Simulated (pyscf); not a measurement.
**Addition across a multiple bond or ene-type step: GaH [singlet] + ethylene (H₂C=CH₂) → H₃C–CH₂–Ga [singlet]**

Gas phase, singlet surface, charge 0. Bonds broken: Ga1–H2. Bonds formed: Ga1–C3, H2–C4. Optimised with ωB97X-D3(BJ)/def2-SVP in PySCF. Correlated levels are frozen-core, on RHF or UHF. ΔMP2 is the change of the MP2 total energy from the triple- to the quadruple-zeta basis.

Transition state (Å):

```xyz
8

Ga    -0.3917     0.2741     1.4688
H     -1.1345     1.5064     0.5287
C     -0.4158    -0.7907    -0.5338
C     -1.0160     0.4040    -0.9358
H     -1.0255    -1.6820    -0.3553
H      0.6409    -0.9776    -0.7494
H     -0.4382     1.1798    -1.4467
H     -2.1013     0.4770    -1.0520
```

One imaginary mode, 673i cm⁻¹; descent along it reached the two sides named, in the forms told below.

| bond | change | reactant side (Å) | saddle | product side |
|---|---|---|---|---|
| Ga1–H2 | breaks | 1.677 | 1.719 | 2.7 |
| Ga1–C3 | forms | 2.7 | 2.268 | 2.032 |
| H2–C4 | forms | 2.589 | 1.837 | 1.112 |

Electronic energies relative to the separated reactants (eV):

```
level                             barrier  reaction energy  reverse barrier
--------------------------------  -------  ---------------  ---------------
ωB97X-D3(BJ)/def2-TZVP              -0.26            -1.54             1.28
PBE/def2-TZVP                       -0.49            -1.38             0.88
r²SCAN/def2-TZVP                    -0.53            -1.44             0.91
B3LYP-D3(BJ)/def2-TZVP              -0.22            -1.30             1.08
PBE0-D3(BJ)/def2-TZVP               -0.45            -1.53             1.08
M06-2X/def2-TZVP                    -0.23            -1.43             1.21
ωB97M-D3(BJ)/def2-TZVP              -0.13            -1.33             1.20
HF/def2-TZVP                         0.61            -0.98             1.59
MP2/def2-QZVPP                      -0.41            -1.55             1.14
CCSD/def2-TZVPP                     -0.05            -1.33             1.28
CCSD(T)/def2-TZVPP                  -0.20            -1.35             1.15
CCSD(T)/def2-TZVPP + ΔMP2(QZVPP)    -0.23            -1.38             1.15
```

With CCSD(T)/def2-TZVPP + ΔMP2(QZVPP) energies and thermal terms (ideal gas, 1 atm, RRHO with modes under 100 cm⁻¹ raised to 100, one conformer, R ln 2 for chiral ones without a mode under 150 cm⁻¹), in eV:

```
T (K)    ΔH‡   ΔG‡     ΔH     ΔG
-----  -----  ----  -----  -----
298    -0.21  0.21  -1.20  -0.83
600    -0.21  0.63  -1.20  -0.45
900    -0.20  1.05  -1.18  -0.08
1200   -0.18  1.47  -1.16  +0.29
```

On the reactant side the descent ends in a bound adduct, 0.42 eV under the separated species and 0.16 eV under the saddle at ωB97X-D3(BJ)/def2-TZVP. On the product side the descent, which keeps the saddle's mirror plane, ends in eclipsed ethylgallium (H2 still in the Ga–C–C plane). This is most likely the top of the methyl rotation and not a conformer of its own. It lies 0.07 eV over the staggered minimum and 1.21 eV under the saddle at ωB97X-D3(BJ)/def2-TZVP. At ωB97X-D3(BJ)/def2-TZVP, B3LYP-D3(BJ), PBE0-D3(BJ), M06-2X, ωB97M-D3(BJ)/def2-TZVP, MP2, CCSD, CCSD(T), CCSD(T) the saddle lies under the separated reactants, which points to a path from their complex (located at ωB97X-D3(BJ) alone). At PBE and r²SCAN this geometry lies under the separated reactants too. All rows are single points on ωB97X-D3(BJ)/def2-SVP geometries, so those of the other levels don't tell how high the saddle lies over the complex there. One saddle was located; it need not be the lowest between these sides. The CCSD(T) − MP2 part came from the unnamed code, without density fitting, on the same reference. The frozen core leaves the outer d or s,p core shells of the metals and heavy elements correlated in the MP2 and CC values, and def2-TZVPP describes them poorly, which can shift differences by a few kcal/mol. Elements up to Kr have no core potential and no relativistic terms here.
